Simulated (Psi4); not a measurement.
# [S2]2− ([S2]2-) at CC2/6-31G(d) (Cartesian functions)

What is the energy change on altering one bond length of [S2]2− ([S2]2-) at CC2/6-31G* (Cartesian functions)? 

Program for the calculation: Psi4 1.11.

2 further runs of the same task are left out: 2 set aside as unsound or not needed.

## (1) The molecule

The species is [S2]2− (2 atoms), meant as a singlet with charge -2. The coordinates come from a GFN2-xTB relaxation.

Bond lengths: S1–S2 2.044 Å.

## (2) Energy and gradient at CC2/6-31G(d) (Cartesian functions)

Input file calc.in:

```
memory 1600 mb

molecule {
  -2 1
  S      0.701260    -0.595700    -0.444390
  S     -0.701260     0.595700     0.444390
  symmetry c1
}

set globals {
  basis    6-31G*
  scf_type pk
}

e_tot, wfn = gradient("cc2", return_wfn=True)
print_variables()
```

The run is started by

```bash
psi4 -i calc.in -o calc.out -n 1
```

calc.out:

```text
Psi4 1.11 release

gradient() will perform analytic gradient computation.

   => Loading Basis Set <=

    Name: 6-31G*
    Role: ORBITAL
    Keyword: BASIS

         ---------------------------------------------------------
                                   SCF
                              RHF Reference
                        1 Threads,   1525 MiB Core
         ---------------------------------------------------------

  ==> Geometry <==

    Molecular point group: c1
    Full point group: D_inf_h

    Geometry (in Angstrom), charge = -2, multiplicity = 1:

       Center              X                  Y                   Z               Mass
    ------------   -----------------  -----------------  -----------------  -----------------
         S            1.021815320740    -0.000000000000     0.000000000000    31.972071174400
         S           -1.021815320740     0.000000000000    -0.000000000000    31.972071174400

  Running in c1 symmetry.

  Rotational constants: A = ************  B =      0.25249  C =      0.25249 [cm^-1]
  Rotational constants: A = ************  B =   7569.57702  C =   7569.57702 [MHz]
  Nuclear repulsion =   66.288576409946231

  Charge       = -2
  Multiplicity = 1
  Electrons    = 34
  Nalpha       = 17
  Nbeta        = 17

  ==> Algorithm <==

  SCF Algorithm Type is PK.
  DIIS enabled.
  MOM disabled.
  Fractional occupation disabled.
  Guess Type is SAD.
  Energy threshold   = 1.00e-10
  Density threshold  = 1.00e-10
  Integral threshold = 1.00e-12

  ==> Primary Basis <==

  Basis Set: 6-31G*
    Blend: 6-31G*
    Number of shells: 16
    Number of basis functions: 38
    Number of Cartesian functions: 38
    Spherical Harmonics?: false
    Max angular momentum: 2

  ==> Integral Setup <==

  Using in-core PK algorithm.
   Calculation information:
      Number of atoms:                   2
      Number of AO shells:              16
      Number of primitives:             54
      Number of atomic orbitals:        38
      Number of basis functions:        38

      Integral cutoff                 1.00e-12
      Number of threads:                 1

  Performing in-core PK
  Using 549822 doubles for integral storage.
  We computed 8663 shell quartets total.
  Whereas there are 9316 unique shell quartets.

  ==> DiskJK: Disk-Based J/K Matrices <==

    J tasked:                  Yes
    K tasked:                  Yes
    wK tasked:                  No
    Memory [MiB]:             1144
    Schwarz Cutoff:          1E-12

  Minimum eigenvalue in the overlap matrix is 1.4869665825E-02.
  Reciprocal condition number of the overlap matrix is 3.3502095300E-03.
    Using symmetric orthogonalization.

  ==> Pre-Iterations <==

  SCF Guess: Superposition of Atomic Densities via on-the-fly atomic UHF (no occupation information).

   -------------------------
    Irrep   Nso     Nmo
   -------------------------
     A         38      38
   -------------------------
    Total      38      38
   -------------------------

  ==> Iterations <==

                        Total Energy        Delta E     RMS |[F,P]|

   @RHF iter SAD:  -794.38680704462490   -7.94387e+02   0.00000e+00
   @RHF iter   1:  -794.74058117110610   -3.53774e-01   9.13277e-03 DIIS/ADIIS
   @RHF iter   2:  -794.83021341996323   -8.96322e-02   3.58011e-03 DIIS/ADIIS
   @RHF iter   3:  -794.84057092304533   -1.03575e-02   4.44412e-04 DIIS/ADIIS
   @RHF iter   4:  -794.84080624925355   -2.35326e-04   1.19116e-04 DIIS/ADIIS
   @RHF iter   5:  -794.84083414319161   -2.78939e-05   2.26295e-05 DIIS
   @RHF iter   6:  -794.84083499537610   -8.52184e-07   1.64213e-06 DIIS
   @RHF iter   7:  -794.84083499974054   -4.36444e-09   1.57651e-07 DIIS
   @RHF iter   8:  -794.84083499978476   -4.42242e-11   2.34989e-08 DIIS
   @RHF iter   9:  -794.84083499978533   -5.68434e-13   3.01349e-09 DIIS
   @RHF iter  10:  -794.84083499978533    0.00000e+00   2.59834e-10 DIIS
   @RHF iter  11:  -794.84083499978556   -2.27374e-13   2.57215e-11 DIIS
  Energy and wave function converged.

  ==> Post-Iterations <==

    Orbital Energies [Eh]
    ---------------------

    Doubly Occupied:

       1A    -91.443350     2A    -91.443340     3A     -8.449731
       4A     -8.449582     5A     -6.134169     6A     -6.133794
       7A     -6.130355     8A     -6.130355     9A     -6.130341
      10A     -6.130341    11A     -0.501883    12A     -0.292481
      13A      0.026307    14A      0.045842    15A      0.045842
      16A      0.177302    17A      0.177302

    Virtual:

      18A      0.583458    19A      0.887386    20A      0.921578
      21A      0.981873    22A      0.991580    23A      0.991580
      24A      1.023092    25A      1.023092    26A      1.115055
      27A      1.404662    28A      1.404662    29A      1.524702
      30A      1.535005    31A      1.535005    32A      1.578482
      33A      1.578482    34A      1.725968    35A      1.725968
      36A      2.034963    37A      4.741220    38A      4.869518

    Final Occupation by Irrep:
              A
    DOCC [    17 ]
    NA   [    17 ]
    NB   [    17 ]

  @RHF Final Energy:  -794.84083499978556

   => Energetics <=

    Nuclear Repulsion Energy =             66.2885764099462307
    One-Electron Energy =               -1248.4645708063885650
    Two-Electron Energy =                 387.3351593966567634
    Total Energy =                       -794.8408349997855566

Computation Completed

Properties will be evaluated at   0.000000,   0.000000,   0.000000 [a0]

Properties computed using the SCF density matrix

 Multipole Moments:

 ------------------------------------------------------------------------------------
     Multipole            Electronic (a.u.)      Nuclear  (a.u.)        Total (a.u.)
 ------------------------------------------------------------------------------------

 L = 1.  Multiply by 2.5417464519 to convert [e a0] to [Debye]
 Dipole X            :          0.0000000            0.0000000            0.0000000
 Dipole Y            :          0.0000000            0.0000000            0.0000000
 Dipole Z            :          0.0000000            0.0000000            0.0000000
 Magnitude           :                                                    0.0000000

 ------------------------------------------------------------------------------------

	total time  =          1 seconds =       0.02 minutes
 MINTS: Wrapper to libmints.

   Calculation information:
      Number of threads:                 1
      Number of atoms:                   2
      Number of AO shells:              16
      Number of SO shells:              16
      Number of primitives:             54
      Number of atomic orbitals:        38
      Number of basis functions:        38

      Number of irreps:                  1
      Integral cutoff                 1.00e-12
      Number of functions per irrep: [  38 ]

 OEINTS: Overlap, kinetic, potential, dipole, and quadrupole integrals
         stored in file 35.

      Computing two-electron integrals...done
      Computed 70264 non-zero two-electron integrals.
        Stored in file 33.

	Wfn Parameters:
	--------------------
	Wavefunction         = CC2
	Number of irreps     = 1
	Number of MOs        = 38
	Number of active MOs = 38
	AO-Basis             = NONE
	Semicanonical        = false
	Reference            = RHF
	Print Level          = 1

	IRREP	# MOs	# FZDC	# DOCC	# SOCC	# VIRT	# FZVR
	-----	-----	------	------	------	------	------
	 A	   38	    0	    17	    0	    21	    0
	Transforming integrals...
	IWL integrals will be deleted.
	(OO|OO)...
	Presorting SO-basis two-electron integrals.
	Sorting File: SO Ints (nn|nn) nbuckets = 1
	Constructing frozen core operators
	Starting first half-transformation.
	Sorting half-transformed integrals.
	First half integral transformation complete.
	Starting second half-transformation.
	Two-electron integral transformation complete.
	(OO|OV)...
	Starting second half-transformation.
	Two-electron integral transformation complete.
	(OO|VV)...
	Starting second half-transformation.
	Two-electron integral transformation complete.
	(OV|OO)...
	Starting first half-transformation.
	Sorting half-transformed integrals.
	First half integral transformation complete.
	Starting second half-transformation.
	Two-electron integral transformation complete.
	(OV|OV)...
	Starting second half-transformation.
	Two-electron integral transformation complete.
	(OV|VV)...
	Starting second half-transformation.
	Two-electron integral transformation complete.
	(VV|OO)...
	Starting first half-transformation.
	Sorting half-transformed integrals.
	First half integral transformation complete.
	Starting second half-transformation.
	Two-electron integral transformation complete.
	(VV|OV)...
	Starting second half-transformation.
	Two-electron integral transformation complete.
	(VV|VV)...
	Starting second half-transformation.
	Two-electron integral transformation complete.
	Frozen core energy     =      0.00000000000000

	Size of irrep 0 of <ab|cd> integrals:      0.194 (MW) /      1.556 (MB)
	Total:                                     0.194 (MW) /      1.556 (MB)

	Size of irrep 0 of <ia|bc> integrals:      0.157 (MW) /      1.259 (MB)
	Total:                                     0.157 (MW) /      1.259 (MB)

	Size of irrep 0 of tijab amplitudes:       0.127 (MW) /      1.020 (MB)
	Total:                                     0.127 (MW) /      1.020 (MB)

	Nuclear Rep. energy          =     66.28857640994623
	SCF energy                   =   -794.84083499978556
	One-electron energy          =  -1248.46457081343556
	Two-electron energy          =    387.33515940370387
	Reference energy             =   -794.84083499978544

	total time  =          0 seconds =       0.00 minutes
            **************************
            *                        *
            *        CCENERGY        *
            *                        *
            **************************

    Nuclear Rep. energy (wfn)     =   66.288576409946231
    SCF energy          (wfn)     = -794.840834999785557
    Reference energy    (file100) = -794.840834999785443

    Input parameters:
    -----------------
    Wave function   =     CC2
    Reference wfn   =     RHF
    Brueckner       =     No
    Memory (Mbytes) =     1600.0
    Maxiter         =     50
    R_Convergence   =     1.0e-07
    E_Convergence   =     1.0e-08
    Restart         =     Yes
    DIIS            =     Yes
    AO Basis        =     NONE
    ABCD            =     NEW
    Cache Level     =     2
    Cache Type      =     LOW
    Print Level     =     1
    Num. of threads =     1
    # Amps to Print =     10
    Print MP2 Amps? =     No
    Analyze T2 Amps =     No
    Print Pair Ener =     No
    Local CC        =     No
    SCS-MP2         =     False
    SCSN-MP2        =     False
    SCS-CCSD        =     False

MP2 correlation energy -0.2504623874704858
                Solving CC Amplitude Equations
                ------------------------------
  Iter             Energy              RMS        T1Diag      D1Diag    New D1Diag    D2Diag
  ----     ---------------------    ---------   ----------  ----------  ----------   --------
     0        -0.250462387470486    0.000e+00    0.000000    0.000000    0.000000    0.128700
     1        -0.250396187104326    2.027e-02    0.003477    0.010312    0.010312    0.128700
     2        -0.251601814705695    4.664e-03    0.003905    0.012123    0.012123    0.129942
     3        -0.251744660381914    1.470e-03    0.004172    0.013071    0.013071    0.130131
     4        -0.251743104229436    2.729e-04    0.004190    0.013140    0.013140    0.130184
     5        -0.251743518489052    6.688e-05    0.004192    0.013136    0.013136    0.130188
     6        -0.251743720655864    1.489e-05    0.004192    0.013131    0.013131    0.130189
     7        -0.251743640668929    2.676e-06    0.004192    0.013131    0.013131    0.130189
     8        -0.251743634439661    6.928e-07    0.004192    0.013131    0.013131    0.130189
     9        -0.251743641297448    8.353e-08    0.004192    0.013131    0.013131    0.130189

    Iterations converged.

    Largest TIA Amplitudes:
             12  11        -0.0129946734
             11   8         0.0096017906
             15   6         0.0095335976
             16   7         0.0095335976
             13   9        -0.0052755081
             14  10         0.0052755081
             11   0         0.0042252214
             15   7        -0.0034200206
             16   6         0.0034200206
             11  18        -0.0029975324

    Largest TIjAb Amplitudes:
     12  12   0   0        -0.0549932144
     12  12   3   3        -0.0272049284
     12  12   0   3         0.0232173417
     12  12   3   0         0.0232173417
     12  12   2   2        -0.0231251030
     15  15   6   6        -0.0223738848
     16  16   7   7        -0.0223738848
     11  11   0   0        -0.0219526419
     13  13   4   4        -0.0197467711
     14  14   5   5        -0.0197467711

    SCF energy       (wfn)                    = -794.840834999785557
    Reference energy (file100)                = -794.840834999785443

    Opposite-spin MP2 correlation energy      =   -0.185286349701895
    Same-spin MP2 correlation energy          =   -0.065176037768591
    Singles MP2 correlation energy            =   -0.000000000000000
    MP2 correlation energy                    =   -0.250462387470486
      * MP2 total energy                      = -795.091297387255963
    CC2 correlation energy                    =   -0.251743641297448
      * CC2 total energy                      = -795.092578641082923

			**************************
			*                        *
			*         CCHBAR         *
			*                        *
			**************************

			**************************
			*        CCLAMBDA        *
			**************************

	Nuclear Rep. energy (wfn)     =   66.288576409946231
	Reference           (wfn)     =                    0
	SCF energy          (wfn)     = -794.840834999785557
	Reference energy    (CC_INFO) = -794.840834999785443
	CC2 energy          (CC_INFO) =   -0.251743641297448
	Total CC2 energy    (CC_INFO) = -795.092578641082923

	Input parameters:
	-----------------
	Maxiter           =     50
	Convergence       = 1.0e-07
	Restart           =     No
	Cache Level       =     2
	Model III         =     No
	DIIS              =     Yes
	AO Basis          =     No
	ABCD              =     NEW
	Local CC          =     No
	Parameters for left-handed eigenvectors:
	    Irr   Root  Ground-State?    EOM energy        R0
	  1   0     0        Yes       0.0000000000   1.0000000000
	Labels for eigenvector 1:
	LIA 0 -1, Lia 0 -1, LIJAB 0 -1, Lijab 0 -1, LIjAb 0 -1, 2LIjAb - LIjbA 0 -1
	Symmetry of left-hand state: A
	Symmetry of left-hand eigenvector: A

	          Solving Lambda Equations
	          ------------------------
	Iter     PseudoEnergy or Norm         RMS
	----     ---------------------     --------
	   0        -0.251816070785501    0.000e+00
	   1        -0.251787956913841    7.697e-03
	   2        -0.251642900121153    9.564e-04
	   3        -0.251633133062798    2.647e-04
	   4        -0.251634291778716    2.840e-05
	   5        -0.251634718277819    8.669e-06
	   6        -0.251634690566237    1.169e-06
	   7        -0.251634686868935    3.031e-07
	   8        -0.251634686052372    5.886e-08

	Largest LIA Amplitudes:
	         12  11        -0.0134139762
	         11   8         0.0089241679
	         15   6         0.0069840024
	         16   7         0.0069840024
	         13   9        -0.0048750227
	         14  10         0.0048750227
	         11  18        -0.0030706421
	         11   0         0.0030057346
	         12   2         0.0026132025
	         15   7        -0.0025053954

	Largest LIjAb Amplitudes:
	 12  12   0   0        -0.0550525552
	 12  12   3   3        -0.0271491081
	 12  12   2   2        -0.0231712958
	 12  12   0   3         0.0231233256
	 12  12   3   0         0.0231233256
	 15  15   6   6        -0.0224207197
	 16  16   7   7        -0.0224207197
	 11  11   0   0        -0.0219654067
	 13  13   4   4        -0.0197779612
	 14  14   5   5        -0.0197779612

	Iterations converged.

	Overlap <L|e^T> =        0.89702075425

			**************************
			*                        *
			*        CCDENSITY       *
			*                        *
			**************************

	Input parameters:
	-----------------
	Wave function    =    CC2
	Reference wfn    =   RHF
	Dertype          = 1
	Tolerance        = 1.0e-14
	Cache Level      = 2
	AO Basis         = No
	OPDM Only        = No
	Relax OPDM       = Yes
	Compute Xi       = No
	Use Zeta         = No
	Xi connected     = Yes
	Compute NO       = No

	Nuclear Rep. energy (wfn)     =   66.288576409946231
	SCF energy          (wfn)     = -794.840834999785557
	Reference energy    (file100) = -794.840834999785443
	CC2 energy          (CC_INFO) =   -0.251743641297448
	Total CC2 energy    (CC_INFO) = -795.092578641082923
	Number of States = 1

	Ground?  State     EOM Energy       R0
	  Yes     0  A    0.0000000000   1.00000000

	Virial Theorem Data:
	--------------------
	Kinetic energy (ref)   =  794.778022309022390
	Kinetic energy (corr)  =    0.208414788867856
	Kinetic energy (total) =  794.986437097890303
	-V/T (ref)             =    2.000079031740939
	-V/T (corr)            =    2.207897206647194
	-V/T (total)           =    2.000133513652862
    Molecular point group: c1
    Full point group: D_inf_h

    Geometry (in Bohr), charge = -2, multiplicity = 1:

       Center              X                  Y                   Z
    ------------   -----------------  -----------------  -----------------
         S            1.930951106996    -0.000000000000     0.000000000000
         S           -1.930951106996     0.000000000000    -0.000000000000

	Presorting MO-basis TPDM.
	Sorting File: MO TPDM (AA|AA) nbuckets = 1
	Starting first half-transformation.
	Sorting half-transformed TPDM.
	First half integral transformation complete.

  -Total gradient:
     Atom            X                  Y                   Z
    ------   -----------------  -----------------  -----------------
       1       -0.051024363798     0.000000000000     0.000000000000
       2        0.051024363797    -0.000000000000    -0.000000000000

  Variable Map:
  ----------------------------------------------------------------------------
  "CC D1 DIAGNOSTIC"                     =>       0.013131429425
  "CC D2 DIAGNOSTIC"                     =>       0.130189352123
  "CC NEW D1 DIAGNOSTIC"                 =>       0.013131429425
  "CC T1 DIAGNOSTIC"                     =>       0.004191916773
  "CC2 CORRELATION ENERGY"               =>      -0.251743641297
  "CC2 TOTAL ENERGY"                     =>    -795.092578641083
  "CURRENT CORRELATION ENERGY"           =>      -0.251743641297
  "CURRENT ENERGY"                       =>    -795.092578641083
  "CURRENT REFERENCE ENERGY"             =>    -794.840834999786
  "DD SOLVATION ENERGY"                  =>       0.000000000000
  "HF KINETIC ENERGY"                    =>     794.778022309022
  "HF POTENTIAL ENERGY"                  =>   -1589.618857308808
  "HF TOTAL ENERGY"                      =>    -794.840834999786
  "HF VIRIAL RATIO"                      =>       2.000079031741
  "MP2 CORRELATION ENERGY"               =>      -0.250462387470
  "MP2 DOUBLES ENERGY"                   =>      -0.250462387470
  "MP2 OPPOSITE-SPIN CORRELATION ENERGY" =>      -0.185286349702
  "MP2 SAME-SPIN CORRELATION ENERGY"     =>      -0.065176037769
  "MP2 SINGLES ENERGY"                   =>      -0.000000000000
  "MP2 TOTAL ENERGY"                     =>    -795.091297387256
  "NUCLEAR REPULSION ENERGY"             =>      66.288576409946
  "ONE-ELECTRON ENERGY"                  =>   -1248.464570806389
  "PCM POLARIZATION ENERGY"              =>       0.000000000000
  "PE ENERGY"                            =>       0.000000000000
  "SCF ITERATION ENERGY"                 =>    -794.840834999786
  "SCF ITERATIONS"                       =>      11.000000000000
  "SCF TOTAL ENERGY"                     =>    -794.840834999786
  "TWO-ELECTRON ENERGY"                  =>     387.335159396657

  Array Variable Map:
  ----------------------------------------------------------------------------
  "CC2 TOTAL GRADIENT"                   =>      -0.051024363798 ... -0.000000000000 2 by 3
  "CURRENT DIPOLE"                       =>       0.000000000000 ... 0.000000000000 1 by 3
  "CURRENT GRADIENT"                     =>      -0.051024363798 ... -0.000000000000 2 by 3
  "SCF DIPOLE"                           =>       0.000000000000 ... 0.000000000000 1 by 3
  "SCF TOTAL ENERGIES"                   =>    -794.386807044625 ... -794.840834999786 1 by 12

    Psi4 run time: 0:00:03.48
```

Run time: 5.1 s. Hardware: 1 thread of AMD EPYC 7B13 (Zen 3), shared host; peak memory 0.21 GiB.

(Part 1 of 2 ends here.)
